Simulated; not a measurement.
**Antifluorite Na2Se**

The numbers are results of rVV10 (PAW), not measurements.

Run with plane-wave cutoff 500 eV, 10×10×10 k mesh, Fermi–Dirac smearing 0.05 eV, scalar-relativistic PAW data made under PBE.

Cell: relaxed at this level.

| Property | Result |
|---|---|
| equilibrium volume per atom | 26.34 Å³/atom |
| lattice parameter a | 6.812 Å |
| band gap | 1.82 eV (on the SCF k mesh) |

Spin–orbit coupling is not included.

Computed values are for the static lattice.

The program is an electronic-structure code.
